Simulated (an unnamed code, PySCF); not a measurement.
A molecule has these computed properties:

| Property | Value |
|---|---|
| dipole moment (PBE/def2-TZVPD, PySCF; gas phase, geometry B3LYP-D3(BJ)/def2-TZVPD) | 2.23 D |
| dipole moment (B3LYP/def2-TZVPD, PySCF; gas phase, geometry B3LYP-D3(BJ)/def2-TZVPD) | 2.20 D |
| dipole moment (PBE0/def2-TZVPD, PySCF; gas phase, geometry PBE0-D3(BJ)/def2-TZVPD) | 2.20 D |
| mean static polarisability (PBE0/def2-TZVPD, PySCF; gas phase, geometry PBE0-D3(BJ)/def2-TZVPD) | 13.2 bohr³ |
| mean static polarisability (PBE/def2-TZVPD, PySCF; gas phase, geometry B3LYP-D3(BJ)/def2-TZVPD) | 14.1 bohr³ |
| mean static polarisability (B3LYP/def2-TZVPD, PySCF; gas phase, geometry B3LYP-D3(BJ)/def2-TZVPD) | 13.6 bohr³ |
| atomisation energy (CCSD(T)/CBS(cc-pVQZ,cc-pV5Z) + [CCSDT(Q) - CCSD(T)]/cc-pVTZ + [CCSDTQ - CCSDT(Q)]/cc-pVDZ + core + X2C, the unnamed code; electronic, to ground-state atoms. No spin-orbit coupling) | 175.4 kcal/mol |

Problem. Identify it.
(A) HOZn+ (SMILES [OH][Zn+])
(B) OZn (SMILES [O]=[Zn])
(C) HO2 (SMILES [O]O, multiplicity 2)
(D) CHO+ (SMILES [CH+]=O)

Solution. C, HO2 (SMILES [O]O, multiplicity 2). The others differ: HOZn+ (SMILES [OH][Zn+]) has mean static polarisability 22.0 bohr³ (PBE0/def2-TZVPD, PySCF; gas phase, geometry B3LYP-D3(BJ)/def2-TZVP) and mean static polarisability 22.6 bohr³ (B3LYP/def2-TZVPD, PySCF; gas phase, geometry B3LYP-D3(BJ)/def2-TZVP); OZn (SMILES [O]=[Zn]) has mean static polarisability 38.2 bohr³ (PBE0/def2-TZVPD, PySCF) and mean static polarisability 37.7 bohr³ (B3LYP/def2-TZVPD, PySCF; gas phase, geometry PBE0-D3(BJ)/def2-TZVPD); CHO+ (SMILES [CH+]=O) has mean static polarisability 9.79 bohr³ (PBE/def2-TZVPD, PySCF; gas phase, geometry r2SCAN-D4/def2-TZVPD) and mean static polarisability 9.60 bohr³ (PBE0/def2-TZVPD, PySCF; gas phase, geometry B3LYP-D3(BJ)/def2-TZVPD).

The unnamed code is a quantum-chemistry and plane-wave program.
